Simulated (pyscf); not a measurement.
Cl–AlH–Cl + CH₃• → [Cl–Al–Cl]• + CH₄ (hydrogen abstraction; doublet surface; Al–H broken, C–H formed). Single points on ωB97X-D3(BJ)/def2-SVP structures (PySCF, gas phase). Rate constants from transition-state theory, ωB97M-D3(BJ)/def2-TZVP energies (ideal gas, 1 atm, RRHO with modes under 100 cm⁻¹ raised to 100, one conformer, R ln 2 for chiral ones without a mode under 150 cm⁻¹; no tunnelling), k in cm³ molecule⁻¹ s⁻¹.

```json
[
 {"T (K)": "298", "1000/T": "3.354", "log10 k": "-16.72"},
 {"T (K)": "600", "1000/T": "1.667", "log10 k": "-14.08"},
 {"T (K)": "900", "1000/T": "1.111", "log10 k": "?"},
 {"T (K)": "1200", "1000/T": "0.833", "log10 k": "-12.34"}
]
```

Fit an Arrhenius line to the three values, give the activation energy, and predict k at 900 K.

Least squares gives log10 k = -11.04 − 1.71 × 1000/T, so Ea = 1.71 × ln 10 × 1.987 = 7.8 kcal/mol, against an electronic barrier of 5.3. At 900 K the line gives -12.94; the computed value is -13.00 (ΔG‡ = 30.3 kcal/mol), a factor 1.1 under the line, since the plot is curved. This is the saddle that the search found; another between the same sides may lie lower. The angle at the transferred H is 180°.
